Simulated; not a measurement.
Input file:

```yaml
crystal:
  periodic: [false, false, false]
  atoms:
    - {symbol: Si, position_ang: [0.000000, 0.000000, -2.013099]}
    - {symbol: B, position_ang: [0.000000, 0.000000, -0.117951]}
    - {symbol: H, position_ang: [0.000000, 0.000000, 2.131049]}
basis:
  gaussian: {orbitals: def2-mTZVP}
magnetization: {spin_polarized: false}
correlation: {method: bccd, electrons: outside_noble_gas}
scf: {lower_state_search: off}
```

```sh
$ dft run in.yaml --threads 1 --pin off --events-out ev --progress --plain --max-ram 2393MiB
```

The program prints:

```
these checks for a lower state are left out or cut short: stability, starts, cluster_reference, orbital_swaps, neighbouring_geometries, increment
393 factors; integrals over basis functions are off by at most 1.2e-3 eV
mean field evaluation 1: about -8540.1872 eV, gradient 1.1e1 eV
mean field evaluation 2: about -8540.1872 eV, gradient 1.1e1 eV
mean field evaluation 4: about -8541.3221 eV, gradient 2.2e0 eV
mean field evaluation 8: about -8541.4001 eV, gradient 2.6e-3 eV
mean field -8541.40009452 eV, -313.8906639046 hartree, gradient 7.3e-6 eV, S^2 0.000000; 0 other end points of the search recorded, 0 dependent functions left out
6 core orbitals not correlated: weight in the atoms' cores, before any rotation towards them, 1.000 or more for the frozen orbitals, at most 0.000 for the correlated occupied ones
reference -8541.40009452 eV, -313.8906639046 hartree; 4, 4 occupied and 34, 34 virtual orbitals, 393 factors
second order -4.10397835 eV of doubles, -0.00000000 eV of singles
cycle   1  -4.76374786 eV  change   -6.6e-1 eV  update   1.2e-1
cycle   2  -5.17452511 eV  change   -4.1e-1 eV  update   6.1e-2
cycle   3  -5.36081732 eV  change   -1.9e-1 eV  update   3.4e-2
cycle   4  -5.36638187 eV  change   -5.6e-3 eV  update   1.1e-2
cycle   5  -5.37549274 eV  change   -9.1e-3 eV  update   5.7e-3
cycle   6  -5.37877427 eV  change   -3.3e-3 eV  update   3.8e-3
cycle   7  -5.37793830 eV  change    8.4e-4 eV  update   2.5e-3
cycle   8  -5.37982330 eV  change   -1.9e-3 eV  update   1.6e-3
cycle   9  -5.37994815 eV  change   -1.2e-4 eV  update   8.1e-4
cycle  10  -5.37937035 eV  change    5.8e-4 eV  update   4.0e-4
cycle  11  -5.37945142 eV  change   -8.1e-5 eV  update   1.9e-4
cycle  12  -5.37932484 eV  change    1.3e-4 eV  update   8.4e-5
cycle  13  -5.37940008 eV  change   -7.5e-5 eV  update   4.3e-5
cycle  14  -5.37943548 eV  change   -3.5e-5 eV  update   1.6e-5
cycle  15  -5.37942374 eV  change    1.2e-5 eV  update   6.6e-6
cycle  16  -5.37942111 eV  change    2.6e-6 eV  update   3.0e-6
cycle  17  -5.37941543 eV  change    5.7e-6 eV  update   1.3e-6
Total energy: -8546.77950995 eV, -314.0883537755 hartree
Checks for a lower state left out: stability, starts, cluster_reference, orbital_swaps, neighbouring_geometries, increment
```

Ran on 1 thread of Arm Neoverse V2, shared host: 0.33 s wall, 0.09 GiB peak host memory.
